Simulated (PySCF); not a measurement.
A molecule has these computed properties:

orbital gap (B3LYP/def2-TZVPD, PySCF; gas phase, geometry PBE-D3(BJ)/def2-TZVP): 8.51 eV
dipole moment (PBE/def2-TZVPD, PySCF; gas phase, geometry PBE-D3(BJ)/def2-TZVP): 0.22 D
orbital gap (PBE/def2-TZVPD, PySCF; gas phase, geometry PBE-D3(BJ)/def2-TZVP): 7.00 eV
highest occupied level (B3LYP/def2-TZVPD, PySCF; gas phase, geometry PBE-D3(BJ)/def2-TZVP): -9.53 eV
highest occupied level (PBE/def2-TZVPD, PySCF; gas phase, geometry PBE-D3(BJ)/def2-TZVP): -8.39 eV
mean static polarisability (B3LYP/def2-TZVPD, PySCF; gas phase, geometry PBE-D3(BJ)/def2-TZVP): 28.0 bohr³
dipole moment (B3LYP/def2-TZVPD, PySCF; gas phase, geometry PBE-D3(BJ)/def2-TZVP): 0.23 D
mean static polarisability (PBE/def2-TZVPD, PySCF; gas phase, geometry PBE-D3(BJ)/def2-TZVP): 29.2 bohr³

Q: To which candidate do these values belong?
A. AlCl3+ (cation; SMILES of the neutral [Cl][Al]([Cl])[Cl], multiplicity 2)
B. F3Zr+ (SMILES [F][Zr+]([F])[F])
C. BeClF (SMILES [F][Be][Cl])
D. HBeBrO (SMILES [OH][Be][Br])

A: C, BeClF (SMILES [F][Be][Cl]). The others differ: HBeBrO (SMILES [OH][Be][Br]) has orbital gap 6.03 eV (PBE/def2-TZVPD, PySCF; gas phase, geometry PBE0-D3(BJ)/def2-TZVP) and highest occupied level -7.34 eV (PBE/def2-TZVPD, PySCF; gas phase, geometry PBE0-D3(BJ)/def2-TZVP); F3Zr+ (SMILES [F][Zr+]([F])[F]) has highest occupied level -16.24 eV (PBE/def2-TZVPD, PySCF; gas phase, geometry B3LYP-D3(BJ)/def2-TZVP) and orbital gap 5.79 eV (PBE/def2-TZVPD, PySCF; gas phase, geometry B3LYP-D3(BJ)/def2-TZVP); AlCl3+ (cation; SMILES of the neutral [Cl][Al]([Cl])[Cl], multiplicity 2) has mean static polarisability 87.1 bohr³ (PBE/def2-TZVPD, PySCF; gas phase, geometry PBE0-D3(BJ)/def2-SVP) and mean static polarisability 69.6 bohr³ (B3LYP/def2-TZVPD, PySCF; gas phase, geometry B3LYP-D3(BJ)/def2-SVP), the two geometries being differently distorted.
